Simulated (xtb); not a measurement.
xtb input (GFN1-xTB):

```bash
xtb mol.xyz --gfn 1 --sp --chrg 0 --uhf 1
```
mol.xyz:
```
3

B     -0.00527615     0.68628422    -0.03815181
Cl     1.53762474    -0.08886242     0.01004358
Cl    -1.53607293    -0.11298588     0.00117754
```

End of the output:

```
         :::::::::::::::::::::::::::::::::::::::::::::::::::::
         ::                     SUMMARY                     ::
         :::::::::::::::::::::::::::::::::::::::::::::::::::::
         :: total energy              -9.894212551333 Eh    ::
         :: gradient norm              0.014294814655 Eh/a0 ::
         :: HOMO-LUMO gap              2.021121936862 eV    ::
         ::.................................................::
         :: SCC energy                -9.924441459733 Eh    ::
         :: -> electrostatic           0.003505969107 Eh    ::
         :: repulsion energy           0.031124418388 Eh    ::
         :: dispersion energy         -0.000895509988 Eh    ::
         :: halogen bond corr.         0.000000000000 Eh    ::
         :: add. restraining           0.000000000000 Eh    ::
         :: total charge               0.000000000000 e     ::
         :::::::::::::::::::::::::::::::::::::::::::::::::::::

           -------------------------------------------------
          |                Property Printout                |
           -------------------------------------------------

    * Orbital Energies and Occupations

         #    Occupation            Energy/Eh            Energy/eV
      -------------------------------------------------------------
         1        2.0000           -0.9213553             -25.0714
         2        2.0000           -0.9185356             -24.9946
         3        2.0000           -0.5869595             -15.9720
         4        2.0000           -0.5192162             -14.1286
         5        2.0000           -0.5060641             -13.7707
         6        2.0000           -0.5036521             -13.7051
         7        2.0000           -0.4764237             -12.9641
         8        2.0000           -0.4690044             -12.7623
         9        1.0000           -0.3347167              -9.1081 (HOMO)
        10                         -0.2604418              -7.0870 (LUMO)
        11                         -0.1395527              -3.7974
        12                         -0.0997682              -2.7148
        13                         -0.0511022              -1.3906
        14                         -0.0510998              -1.3905
        15                         -0.0499982              -1.3605
        16                         -0.0497093              -1.3527
        17                         -0.0476242              -1.2959
        18                         -0.0431590              -1.1744
Note: The following floating-point exceptions are signalling: IEEE_DENORMAL
normal termination of xtb
        19                         -0.0121098              -0.3295
        20                          0.0216950               0.5904
       ...                                ...                  ...
        22                          0.4072236              11.0811
      -------------------------------------------------------------
                  HL-Gap            0.0742749 Eh            2.0211 eV
             Fermi-level           -0.3497199 Eh           -9.5164 eV

  Mulliken/CM5 charges         n(s)   n(p)   n(d)
     1B     0.24307  0.08820   1.188  1.569  0.000
     2Cl   -0.12153 -0.04410   1.926  5.185  0.010
     3Cl   -0.12153 -0.04410   1.926  5.185  0.010

Wiberg/Mayer (AO) data.
largest (>0.10) Wiberg bond orders for each atom

 ---------------------------------------------------------------------------
     #   Z sym  total        # sym  WBO       # sym  WBO       # sym  WBO
 ---------------------------------------------------------------------------
     1   5 B    2.575 --     2 Cl   1.288     3 Cl   1.288
     2  17 Cl   1.366 --     1 B    1.288
     3  17 Cl   1.366 --     1 B    1.288
 ---------------------------------------------------------------------------

Topologies differ in total number of bonds
Writing topology from bond orders to xtbtopo.mol

 dipole moment from electron density (au)
     X       Y       Z
  -0.0015   0.1897  -0.0105  total (Debye):    0.483

           -------------------------------------------------
          | TOTAL ENERGY               -9.894212551333 Eh   |
          | GRADIENT NORM               0.014294814655 Eh/α |
          | HOMO-LUMO GAP               2.021121936862 eV   |
           -------------------------------------------------

------------------------------------------------------------------------
------------------------------------------------------------------------
 total:
 SCF:
```
